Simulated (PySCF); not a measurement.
Molecule: SMILES CS(=O)(=O)O, CH4O3S.

Structure with atom numbers: `[CH3:1][S:2](=[O:3])(=[O:4])[OH:5]` (H(Xn): hydrogen on atom n).

Geometry PBE0-D3(BJ)/def2-SVP throughout; GIAO in PySCF 2.14, gas phase, one conformer, non-relativistic; equivalent atoms averaged; basis pcSseg-2.

Problem. How do the absolute shieldings σ depend on the functional? (ppm; last column core-seconds on shared hosts with different chips, so compare them loosely)

Solution. 
```
functional                    kind     C1     S2  O3/O4     O5  H(O5)  H(C1)  core-s
        HF            Hartree–Fock  153.1  167.6  127.0  146.3  26.63  29.05     9.3
       LDA                     LDA  135.0  121.9   48.1   88.4  25.81  27.89      21
       PBE                     GGA  136.2  148.6   59.7   96.8  26.42  28.36      26
      BLYP                     GGA  131.2  126.8   58.1   93.4  26.62  28.53      26
      BP86                     GGA  135.7  143.2   59.6   96.4  26.47  28.41      26
      OPBE                     GGA  143.4  189.4   73.7  111.4  26.42  28.44      26
       KT2                     GGA  140.3  185.9   62.6   98.8  26.47  28.38      27
       KT3                     GGA  140.4  193.7   71.6  106.5  26.64  28.57      27
     B97-D                     GGA  136.3  150.4   69.0  103.6  26.59  28.57      26
     B3LYP           global hybrid  136.0  127.6   70.9  103.7  26.56  28.60      17
      PBE0           global hybrid  141.8  149.4   76.2  109.9  26.42  28.51      17
  mPW1PW91           global hybrid  141.1  145.0   76.0  109.7  26.47  28.56      18
      WP04           global hybrid  127.9  119.0   69.4  102.8  26.56  28.81      26
     B97-2           global hybrid  141.6  154.6   80.0  112.7  26.54  28.62      25
 BHandHLYP           global hybrid  142.5  135.7   90.9  119.0  26.52  28.73      24
 CAM-B3LYP  range-separated hybrid  138.7  125.6   78.2  109.2  26.44  28.56      22
   wB97X-D  range-separated hybrid  141.0  143.3   79.5  111.3  26.50  28.63      33
   LC-wPBE  range-separated hybrid  144.3  145.7   89.9  120.5  26.43  28.60      42
```

Problem. Which nucleus moves most, in ppm?

Solution. O3/O4 (S=O oxygen): from 48.1 ppm with LDA to 127.0 ppm with HF. The smallest spread is 0.84 ppm, at H(O5). Proton shifts span only some 12 ppm, so a few tenths of a ppm matter as much there as several ppm in carbon.

Hardware for the timed runs behind this: one thread of Arm Neoverse V2 (where recorded). Some machines were shared with other jobs.
